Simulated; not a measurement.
Species: trichloro(methyl)silane, CH3Cl3Si (charge 0, singlet). SMILES: C[Si](Cl)(Cl)Cl
Structure (B3LYP-D3(BJ)/def2-TZVP minimum search):
```
Si
C 1 1.8454
H 2 1.0907 1 110.00
H 2 1.0907 3 108.94 1 -120.64
H 2 1.0907 3 108.94 4 -118.71
Cl 1 2.0499 2 110.57 3 60.00
Cl 1 2.0499 2 110.57 3 -60.00
Cl 1 2.0499 2 110.57 3 180.00
```


Wanted: enthalpy of formation at 298 K (from the atomisation energy, B3LYP-D3(BJ)/def2-TZVP harmonic zero-point and thermal terms from the program, and the atoms' enthalpies of formation in the G2/97 table, which holds older values for B and Si; no spin-orbit terms, and no core term in the frozen-core levels), in kcal/mol. Valence correlation only, unless marked. Open shells are spin-unrestricted. Spin-orbit coupling is left out. Non-relativistic. The coupled-cluster limit lacks core correlation, which all-electron functionals hold. CBS marks a two-point X^-3 extrapolation of the correlation energy; Hartree-Fock from the larger set. [CCSD(T)-MP2]/basis is that difference in the basis named.

Measured: -126.4 kcal/mol (CRC Handbook, as tabulated in the package chemicals); it holds spin-orbit and relativistic effects, which these rows lack, and core correlation, which the frozen-core levels lack. This is an older compilation, not checked against later work.

| level | program | enthalpy of formation at 298 K (kcal/mol) | error against measurement |
|---|---|---|---|
| PBE-D3(BJ)/def2-TZVPD | unnamed code + dftd3 | -146.4 | -20.0 |
| PBE0/def2-TZVPD | unnamed code | -135.2 | -8.8 |
| HSE06/def2-TZVPD | unnamed code | -136.0 | -9.6 |
| CAM-B3LYP-D4/def2-TZVPD | unnamed code + dftd4 | -132.0 | -5.6 |
| LC-wPBE-D4/def2-TZVPD | unnamed code + dftd4 | -138.4 | -12.0 |
| B2GP-PLYP-D3(BJ)/def2-TZVPD | unnamed code + dftd3 | -131.7 | -5.3 |
| B2GP-PLYP-D4/def2-TZVPD | unnamed code + dftd4 | -128.5 | -2.1 |
| SCS-MP2/STO-3G | unnamed code | -135.5 | -9.1 |
| CCSD/6-31G* | unnamed code | -59.4 | 67.0 |
| RI-MP2/CBS(aug-cc-pV(T+d)Z,aug-cc-pV(Q+d)Z)+[CCSD(T)-MP2]/aug-cc-pV(T+d)Z | unnamed code | -140.6 | -14.2 |
